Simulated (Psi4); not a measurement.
**BH2SF (SMILES FBS) at wB97M-V/def2-SVP (sweep point 3)**

What is the vertical singlet–triplet gap of BH2SF at wB97M-V/def2-SVP (sweep point 3)? 

The calculation is run with Psi4 1.11.

4 further runs of the same task are left out: 4 set aside as unsound or not needed.

## Step 1: Starting point

BH2SF has 5 atoms, charge 0, and is taken as a singlet. SMILES: `FBS`. The shape is that of a PBE0-D4/def2-TZVP optimisation. This is one conformer, not always the lowest.

Bond lengths: F1–B2 1.322 Å, B2–S3 1.794 Å, B2–H4 1.194 Å, S3–H5 1.342 Å. Angles: F1–B2–S3 117.9°, F1–B2–H4 119.5°, S3–B2–H4 122.6°, B2–S3–H5 94.9°.

## Step 2: A single-point energy at wB97M-V/def2-SVP (sweep point 3)

bfh2s.py reads:

```python
import psi4

psi4.set_memory('1600 MB')
psi4.set_num_threads(1)
psi4.core.set_output_file('psi4.out', False)

molecule = psi4.geometry("""
0 1
F     -1.119100    -0.905900    -1.069200
B     -0.412800    -0.339100    -0.106100
S      0.972400     0.698600    -0.579400
H     -0.712000    -0.530900     1.033700
H      1.321400     1.003700     0.679600
symmetry c1
""")

options = {'basis': 'def2-SVP', 'puream': True, 'scf_type': 'pk', 'dft_radial_points': 35, 'dft_spherical_points': 110}
psi4.set_options(options)

result = psi4.energy('wb97m-v')
print(f'total energy {result:.8f} hartree = {result * 27.211386:.5f} eV')
```

Started as:

```
$ python bfh2s.py
```

psi4.out:

```text
[...]
  Running in c1 symmetry.
[...]
  Nuclear repulsion =   86.635626912480006
[...]
  Multiplicity = 1
[...]
  Nalpha       = 16
  Nbeta        = 16
[...]
    Number of basis functions: 56
[...]
   @RKS iter   1:  -523.83564567136466   -4.89685e-01   5.67863e-03 ADIIS/DIIS
[...]
   @RKS iter   8:  -523.88118826858386   -6.52223e-08   9.07424e-07 DIIS
[...]
    Orbital Energies [Eh]
    ---------------------
    Doubly Occupied:
       1A    -89.173579     2A    -24.923960     3A     -8.127983
       4A     -6.992950     5A     -6.042542     6A     -6.038631
       7A     -6.036045     8A     -1.332339     9A     -0.872964
      10A     -0.670320    11A     -0.601362    12A     -0.575902
      13A     -0.545198    14A     -0.500846    15A     -0.416006
      16A     -0.381657
[...]
  @RKS Final Energy:  -523.88118826858386
   => Energetics <=
    Nuclear Repulsion Energy =             86.6356269124800065
    One-Electron Energy =                -895.3512009741375550
    Two-Electron Energy =                 315.4541249901031961
    DFT Exchange-Correlation Energy =     -30.7523508290114869
    Empirical Dispersion Energy =           0.0000000000000000
    VV10 Nonlocal Energy =                  0.1326116319819137
    Total Energy =                       -523.8811882685838555
[...]
 Multipole Moments:
 ------------------------------------------------------------------------------------
     Multipole            Electronic (a.u.)      Nuclear  (a.u.)        Total (a.u.)
 ------------------------------------------------------------------------------------
 L = 1.  Multiply by 2.5417464519 to convert [e a0] to [Debye]
 Dipole X            :         -1.8184323            2.0459332            0.2275009
 Dipole Y            :         -1.4495399            1.6395140            0.1899740
 Dipole Z            :         -2.1608169            2.7032769            0.5424600
 Magnitude           :                                                    0.6181502
[...]
```

On the terminal:

```text
total energy -523.88118827 hartree = -14255.53323 eV
```

Run time: 29 s. Hardware: 1 thread of AMD EPYC 7R13 (Zen 3), shared host; peak memory 0.29 GiB.

## Step 3: The triplet at the same level

bfh2s.py reads:

```python
import psi4

psi4.set_memory('1600 MB')
psi4.set_num_threads(1)
psi4.core.set_output_file('bfh2s.out', False)

geom = psi4.geometry("""
0 3
F     -1.119100    -0.905900    -1.069200
B     -0.412800    -0.339100    -0.106100
S      0.972400     0.698600    -0.579400
H     -0.712000    -0.530900     1.033700
H      1.321400     1.003700     0.679600
symmetry c1
""")

psi4.set_options({
    'basis': 'def2-SVP',
    'reference': 'uks',
    'puream': True,
    'scf_type': 'pk',
    'dft_radial_points': 35,
    'dft_spherical_points': 110,
    'maxiter': 150,
})

result, w = psi4.energy('wb97m-v', return_wfn=True)
print(f'total energy {result:.8f} hartree = {result * 27.211386:.5f} eV')
for k, v in sorted(psi4.core.scalar_variables().items()):
    print(f'{k:45s} {v:18.10f}')
```

Started as:

```
$ python bfh2s.py
```

bfh2s.out:

```text
[...]
  Running in c1 symmetry.
[...]
  Nuclear repulsion =   86.635626912480006
[...]
  Multiplicity = 3
[...]
  Nalpha       = 17
  Nbeta        = 15
[...]
    Number of basis functions: 56
[...]
   @UKS iter   1:  -523.57860689207098   -2.32646e-01   6.75133e-03 DIIS/ADIIS
[...]
   @UKS iter   9:  -523.65712600037023   -7.32498e-08   9.44547e-07 DIIS
[...]
   @S^2 Observed:                2.003796367E+00
[...]
    Orbital Energies [Eh]
    ---------------------
    Alpha Occupied:
       1A    -89.289936     2A    -24.863268     3A     -8.240958
       4A     -6.895753     5A     -6.163048     6A     -6.152176
       7A     -6.146786     8A     -1.275643     9A     -0.962610
      10A     -0.645724    11A     -0.592844    12A     -0.549908
      13A     -0.540457    14A     -0.520228    15A     -0.491298
      16A     -0.405576    17A     -0.160633
    Alpha Virtual:
      18A      0.047786    19A      0.178789    20A      0.206902
      21A      0.259321    22A      0.324397    23A      0.340782
      24A      0.391825    25A      0.423740    26A      0.498621
[...]
  @UKS Final Energy:  -523.65712600037023
   => Energetics <=
    Nuclear Repulsion Energy =             86.6356269124800065
    One-Electron Energy =                -894.4503212999410380
    Two-Electron Energy =                 314.7664518613229347
    DFT Exchange-Correlation Energy =     -30.7412849060286604
    Empirical Dispersion Energy =           0.0000000000000000
    VV10 Nonlocal Energy =                  0.1324014317965205
    Total Energy =                       -523.6571260003702264
[...]
 Multipole Moments:
 ------------------------------------------------------------------------------------
     Multipole            Electronic (a.u.)      Nuclear  (a.u.)        Total (a.u.)
 ------------------------------------------------------------------------------------
 L = 1.  Multiply by 2.5417464519 to convert [e a0] to [Debye]
 Dipole X            :         -0.4515041            2.0459332            1.5944291
 Dipole Y            :         -0.4245927            1.6395140            1.2149213
 Dipole Z            :         -2.6074408            2.7032769            0.0958361
 Magnitude           :                                                    2.0068439
[...]
```

The script printed:

```text
total energy -523.65712600 hartree = -14249.43619 eV
CURRENT ENERGY                                   -523.6571260004
CURRENT REFERENCE ENERGY                         -523.6571260004
DD SOLVATION ENERGY                                 0.0000000000
DFT FUNCTIONAL TOTAL ENERGY                      -523.6571260004
DFT TOTAL ENERGY                                 -523.6571260004
DFT VV10 ENERGY                                     0.1324014318
DFT XC ENERGY                                     -30.7412849060
GRID ELECTRONS ALPHA                               17.0002582758
GRID ELECTRONS BETA                                15.0002227282
GRID ELECTRONS TOTAL                               32.0004810040
NUCLEAR REPULSION ENERGY                           86.6356269125
ONE-ELECTRON ENERGY                              -894.4503212999
PCM POLARIZATION ENERGY                             0.0000000000
PE ENERGY                                           0.0000000000
SCF ITERATION ENERGY                             -523.6571260004
SCF ITERATIONS                                      9.0000000000
SCF TOTAL ENERGY                                 -523.6571260004
TWO-ELECTRON ENERGY                               314.7664518613
XC GRID RADIAL POINTS                              35.0000000000
XC GRID SPHERICAL POINTS                          110.0000000000
XC GRID TOTAL POINTS                            18761.0000000000
```

Wall time 32 s (1 thread of AMD EPYC 7R13 (Zen 3), shared host); peak memory 0.29 GiB.

## Step 4: What came out

At wB97M-V/def2-SVP (sweep point 3):

| quantity | value |
| --- | --- |
| singlet: total energy | -523.88119 Eh |
| singlet: dipole moment | 1.57 D |
| singlet: HOMO energy | -10.39 eV |
| singlet: LUMO energy | 1.71 eV |
| singlet: HOMO–LUMO gap | 12.09 eV |
| triplet: total energy | -523.65713 Eh |
| triplet: dipole moment | 5.10 D |
| triplet: HOMO energy (highest over α and β) | -4.37 eV |
| triplet: ⟨S²⟩ | 2.004 |
| vertical energy of the triplet above the singlet | 6.097 eV |

In words: At this shape the triplet lies 6.10 eV (588 kJ/mol) above the singlet.
